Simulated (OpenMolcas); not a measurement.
**H3O+ (oxonium) at FNO-MP2/cc-pVTZ (RICD fitting, virtual fraction 0.3)**

Aim: the energy change on altering one bond length of H3O+ (oxonium) at FNO-MP2/cc-pVTZ (RICD fitting, virtual fraction 0.3), from 2 runs. 

The results are computed with OpenMolcas 26.06.

## Step 1: The structure to begin with

H3O+: 4 atoms, total charge +1, spin state singlet. SMILES: `[OH3+]`. The coordinates come from a GFN2-xTB relaxation.

Bond lengths: O1–H2 0.983 Å, O1–H3 0.983 Å, O1–H4 0.984 Å. Angles: H2–O1–H3 112.0°, H2–O1–H4 112.0°, H3–O1–H4 112.0°.

## Step 2: A single-point energy at FNO-MP2/cc-pVTZ (RICD fitting, virtual fraction 0.3)

job.input

```
&GATEWAY
  BasLib = $CurrDir
  Coord
  4
  angstrom
  O        0.196050      -0.061020      -0.056900
  H        0.214230       0.919440       0.016470
  H       -0.413410      -0.366620      -0.765680
  H        0.003130      -0.491800       0.806120
  Basis = cc-pVTZ
  Group = NoSym
  RICD

&SEWARD

&SCF
  Charge = 1
  PrOrbitals = 0

&MBPT2
  FNOMP2 = 0.3
  DoMP2
  Frozen = 1
```

The basis set cc-pVTZ is read from a file made from the Basis Set Exchange's data (not shown).

Command:

```bash
export MOLCAS_MEM=1860
pymolcas job.input > job.log
```

The log of the run:

```text
--- Start Module: gateway ---

                                              &GATEWAY

                       available to each process: 1.9 GB of memory, 1 thread

 Basis Set     1 Label: O.CC-PVTZ
 Basis set is read from library:.
 basistype.tbl is not found

 Basis Set     2 Label: H.CC-PVTZ
 Basis set is read from library:.
 basistype.tbl is not found

++    Symmetry information:
      ---------------------

                    Character Table for C1

                             E
                    a        1  x, y, xy, Rz, z, xz, Ry, yz, Rx, I
--

++    Basis set information:
      ----------------------

      Basis set label: O.CC-PVTZ.........

      Electronic valence basis set:
      ------------------
      Associated Effective Charge   8.000000 au
      Associated Actual Charge      8.000000 au
      Nuclear Model: Point charge

      Shell  nPrim  nBasis  Cartesian Spherical Contaminant
         s      10       4        X
         p       5       3        X
         d       2       2                 X
         f       1       1                 X

      Basis set label: H.CC-PVTZ.........

      Electronic valence basis set:
      ------------------
      Associated Effective Charge   1.000000 au
      Associated Actual Charge      1.000000 au
      Nuclear Model: Point charge

      Shell  nPrim  nBasis  Cartesian Spherical Contaminant
         s       5       3        X
         p       2       2        X
         d       1       1                 X
--

++    Molecular structure info:
      -------------------------

                    ************************************************
                    **** Cartesian Coordinates / bohr, angstrom ****
                    ************************************************

     Center  Label                x              y              z                     x              y              z
        1      O1               0.370481      -0.115311      -0.107525              0.196050      -0.061020      -0.056900
        2      H2               0.404836       1.737490       0.031124              0.214230       0.919440       0.016470
        3      H3              -0.781232      -0.692811      -1.446926             -0.413410      -0.366620      -0.765680
        4      H4               0.005915      -0.929367       1.523346              0.003130      -0.491800       0.806120

                    ***************************************
                    *    InterNuclear Distances / bohr    *
                    ***************************************

               1 O1            2 H2            3 H3            4 H4
    1 O1       0.000000
    2 H2       1.858299        0.000000
    3 H3       1.858478        3.081842        0.000000
    4 H4       1.858854        3.081881        3.081894        0.000000

                    *******************************************
                    *    InterNuclear Distances / angstrom    *
                    *******************************************

               1 O1            2 H2            3 H3            4 H4
    1 O1       0.000000
    2 H2       0.983369        0.000000
    3 H3       0.983464        1.630841        0.000000
    4 H4       0.983663        1.630861        1.630868        0.000000

                    **************************************
                    *    Valence Bond Angles / degree    *
                    **************************************
                          Atom centers                 Phi
                      2 H2       1 O1       3 H3       112.03
                      2 H2       1 O1       4 H4       112.01
                      3 H3       1 O1       4 H4       112.00
--

            Nuclear Potential Energy             13.88677132 au

--- Stop Module: gateway /rc=_RC_ALL_IS_WELL_ ---

--- Start Module: seward ---

                                              &SEWARD

                       available to each process: 1.9 GB of memory, 1 thread

               SEWARD will generate:
                  Multipole Moment integrals up to order  2
                  Kinetic Energy integrals
                  Nuclear Attraction integrals (point charge)
                  One-Electron Hamiltonian integrals
                  Velocity integrals
                  Orbital angular momentum around (  0.2920  -0.0909  -0.0847 )
                  Velocity quadrupole around (  0.2920  -0.0909  -0.0847 )
                  RI decomposed two-electron repulsion integrals stored Cholesky style
                   - acCD auxiliary basis
                   - CD Threshold:   1.00E-04

                   Integrals are discarded if absolute value <: 1.00E-14
                   Integral cutoff threshold is set to       <: 1.00E-16

            Nuclear Potential Energy             13.88677132 au

      Basis set specifications :
      Symmetry species         a
      Basis functions           72

--- Stop Module: seward /rc=_RC_ALL_IS_WELL_ ---

--- Start Module: scf ---

                                                &SCF

                       available to each process: 1.9 GB of memory, 1 thread

++    Input section:
      --------------

      Header of the integral files:

      Cartesian coordinates in angstrom:
      -----------------------------------------------------
      No.  Label        X            Y            Z
      -----------------------------------------------------
       1   O1         0.19605000  -0.06102000  -0.05690000
       2   H2         0.21423000   0.91944000   0.01647000
       3   H3        -0.41341000  -0.36662000  -0.76568000
       4   H4         0.00313000  -0.49180000   0.80612000
      -----------------------------------------------------
      Nuclear repulsion energy =   13.88677132
--

++    Orbital specifications:
      -----------------------

      Symmetry species               1
                                     a
      Frozen orbitals                0
      Aufbau                         5
      Start temperature = 0.500
      End temperature   = 0.010
      Temperature Factor= 0.460
      Deleted orbitals               0
      Total number of orbitals      72
      Number of basis functions     72
--

      Molecular charge                           1.000

++    Optimization specifications:
      ----------------------------

      SCF Algorithm: LK-RI/DF
      LK screening threshold:                     4.50E-02
      Local-Exchange (LK) algorithm.
       - the density matrix is decomposed
      The actual AO density is used
      Number of density matrices in core                 5
      Maximum number of NDDO SCF iterations            400
      Maximum number of HF SCF iterations              400
      Threshold for SCF energy change             1.00E-09
      Threshold for density matrix                1.00E-04
      Threshold for Fock matrix                   1.50E-04
      Threshold for linear dependence             1.00E-09
      Threshold at which DIIS is turned on        1.50E-01
      Maximum depth in the DIIS procedure                5
      Maximum depth in the BFGS Hessian update          30
      Threshold at which QNR/C2DIIS is turned on  7.50E-02
      Threshold for Norm(delta) (QNR/C2DIIS)      1.00E-03
      All orbitals punched on: SCFORB
--

      Input vectors read from INPORB
      Orbital file label: *Guess orbitals

++ Convergence information
                                   SCF        iterations: Energy and convergence statistics

Iter     Tot. SCF        One-elec.       Two-elec.     Energy      Max Dij or  Max Fij      DNorm      TNorm      AccCon     Time
         Energy          Energy          Energy        Change      Delta Norm                                                in Sec.
   1   -73.498677633  -122.322516017    34.937067060   0.00E+00    2.59E-01*   1.97E+00*    6.76E+00   6.20E+01   None         0.
   2   -75.357572926  -128.646223934    39.401879683  -1.86E+00*   1.63E-01*   1.89E-01*    6.05E+00   6.51E+01   EDIIS        0.
   3   -76.192108336  -127.549189998    37.470310337  -8.35E-01*   5.75E-02*   7.57E-02*    6.00E+00   6.43E+01   EDIIS        0.
   4   -76.331539474  -128.974405180    38.756094382  -1.39E-01*   4.44E-02*   4.38E-02*    6.33E+00   6.52E+01   EDIIS        0.
   5   -76.336533313  -128.121945904    37.898641267  -4.99E-03*   3.43E-02*   3.19E-02*    6.20E+00   6.47E+01   EDIIS        0.
   6   -76.337880400  -128.610996558    38.386344833  -1.35E-03*   1.01E-02*   1.62E-02*    6.30E+00   6.50E+01   EDIIS        0.

       Fermi aufbau procedure completed!
      nOcc=    5

   7   -76.338416753  -128.357454162    38.132266085  -5.36E-04*   1.69E-03*   4.85E-03*    6.25E+00   6.48E+01   c2DIIS       0.
   8   -76.338527318  -128.431957861    38.206659219  -1.11E-04*   4.77E-04    4.12E-04*    6.27E+00   6.49E+01   QNRc2DIIS    0.
   9   -76.338528180  -128.431407206    38.206107701  -8.63E-07*   3.40E-04    1.84E-04*    6.27E+00   6.49E+01   QNRc2DIIS    0.
  10   -76.338528355  -128.431835983    38.206536304  -1.75E-07*   2.00E-05    2.00E-05     6.27E+00   6.49E+01   QNRc2DIIS    0.
  11   -76.338528357  -128.431535682    38.206236000  -2.01E-09*   1.26E-05    5.08E-06     6.27E+00   6.49E+01   QNRc2DIIS    0.
  12   -76.338528357  -128.431553701    38.206254019  -2.05E-10    6.53E-07    3.41E-07     6.27E+00   6.49E+01   QNRc2DIIS    0.

       Convergence after  12 Iterations
--

 *****************************************************************************************************************************
 *                                             SCF/KS-DFT Program, Final results                                             *
 *                                                       Final Results                                                       *
 *****************************************************************************************************************************

::    Total SCF energy                                -76.3385283575
      One-electron energy                            -128.4315537013
      Two-electron energy                              38.2062540195
      Nuclear repulsion energy                         13.8867713243
      Kinetic energy (interpolated)                    76.1806884193
      Virial theorem                                    1.0020719154
      Total spin, S(S+1)                                0.0000000000
      Total spin, S                                     0.0000000000
      Max non-diagonal density matrix element           0.0000007284
      Max non-diagonal Fock matrix element              0.0000001177

      No orbitals printed

++    Molecular charges:
      ------------------

      Mulliken charges per centre
      ---------------------------

                O1      H2      H3      H4
      Total    8.0348  0.6552  0.6551  0.6550

      N-E     -0.0348  0.3448  0.3449  0.3450

      Total electronic charge=   10.000000

      Total            charge=    1.000000
--

++    Molecular properties:
      ---------------------

      Charge (e):
                      =    1.0000
      Dipole Moment (debye):
      Origin of the operator (angstrom)=    0.1545   -0.0481   -0.0448
                   X= -1.5766E+00               Y=  4.9064E-01               Z=  4.5766E-01           Total=  1.7134E+00
      Center of Charge (angstrom)
                     X=   -0.17374599               Y=    0.05406277               Z=    0.05044386
      Quadrupole Moment (debye*angstrom):
      Origin of the operator (angstrom)=    0.1545   -0.0481   -0.0448
                  XX= -5.4669E+00              XY=  9.6518E-01              XZ=  8.9694E-01              YY= -2.6727E+00
                  YZ= -2.7975E-01              ZZ= -2.6315E+00
      In traceless form (debye*angstrom)
                  XX= -2.8148E+00              XY=  1.4478E+00              XZ=  1.3454E+00              YY=  1.3765E+00
                  YZ= -4.1962E-01              ZZ=  1.4383E+00
--

--- Stop Module: scf /rc=_RC_ALL_IS_WELL_ ---

--- Start Module: mbpt2 ---

                                               &MBPT2

                       available to each process: 1.9 GB of memory, 1 thread

WARNING!
Default frozen orbitals as non valence orbitals is overwritten by user input.
Default values:   1

      Cartesian coordinates in angstrom:
      -----------------------------------------------------
      No.  Label        X            Y            Z
      -----------------------------------------------------
       1   O1         0.19605000  -0.06102000  -0.05690000
       2   H2         0.21423000   0.91944000   0.01647000
       3   H3        -0.41341000  -0.36662000  -0.76568000
       4   H4         0.00313000  -0.49180000   0.80612000
      -----------------------------------------------------
      Nuclear repulsion energy =   13.88677132

      Contents of RUNFILE file:
      -------------------------

      Symmetry species                           1
                                                 a
      Number of basis functions                 72
      Frozen occupied orbitals                   1
      Active occupied orbitals                   4
      Active external orbitals                  67
      Deleted external orbitals                  0

      Reference numbers of frozen occupied orbitals according to the original input sequence
      symmetry species 1                        1

      Energies of the active occupied orbitals

      symmetry species 1                    -1.796235     -1.129318     -1.129184     -0.952592

      Energies of the active external orbitals

      symmetry species 1                    -0.145635     -0.053609     -0.053566      0.199308      0.199404
                                             0.275020      0.345340      0.440906      0.440955      0.462623
                                             0.462625      0.663830      0.797109      0.916740      0.916759
                                             1.038919      1.180660      1.180879      1.183469      1.689612
                                             1.689765      1.814994      1.815025      1.900743      2.178319
                                             2.459994      2.459997      3.110494      3.110529      3.158425
                                             3.190267      3.190304      3.200722      3.350466      3.564312
                                             3.564362      3.639944      3.640100      3.660988      3.736875
                                             3.868241      3.868401      3.986585      3.995091      3.995099
                                             4.181704      4.460463      4.460833      4.673487      4.796216
                                             4.796334      4.862184      5.672601      5.672865      6.307156
                                             6.604835      6.605407      6.635262      6.829124      6.829226
                                             6.951169      7.144717      7.328131      7.328330      7.762158
                                             7.762673     13.641076

      ********************************************************************************************************
      *                                               Results                                                *
      ********************************************************************************************************

-------------------------------------------------------
 Start FNO-MP2 section
-------------------------------------------------------

 NOs specified:  30% of the total virtual space
 ------------------------------------------------------
    Symm.     Trace     (Full Dmat)     (Partial Dmat)
 ------------------------------------------------------
       1               0.177932E-01      0.171622E-01
 ------------------------------------------------------
   Sum :               0.177932E-01      0.171622E-01
 ------------------------------------------------------

 Secondary orbitals after selection:  20
 Deleted orbitals after selection:    47

 Energies of the active virtual orbitals

 symmetry species 1                          0.255455      0.263701      0.272837      0.546845      0.815697
                                             0.916322      1.176854      1.319262      1.339030      2.453617
                                             2.476754      2.845671      2.888541      3.279991      3.431584
                                             3.574067      3.619300      3.793404      3.914077      4.406691

-------------------------------------------------------
 End FNO-MP2 section
-------------------------------------------------------

       SCF energy                           =      -76.3385283575 a.u.
       Second-order correlation energy      =       -0.2336763638 a.u.
       ( Opposite-Spin contribution         =       -0.1703854791 )
       ( Same-Spin contribution             =       -0.0556678194 )
       ( Truncation error estimate          =       -0.0076230653 )

       Total energy                         =      -76.5722047213 a.u.

       Reference weight ( Cref**2 )         =        0.95059

::    Total MBPT2 energy                              -76.5722047213

       Zeroth-order energy (E0)             =      -38.1322743380 a.u.

       Shanks-type energy S1(E)             =      -76.5736427233 a.u.

--- Stop Module: mbpt2 /rc=_RC_ALL_IS_WELL_ ---

.##################.
.# Happy landing! #.
.##################.

    Timing: Wall=1.97 User=1.68 System=0.24
```

It took 2.2 s on 1 thread of Arm Neoverse V2, shared host; peak memory 0.17 GiB.

[end of part 1 of 2]
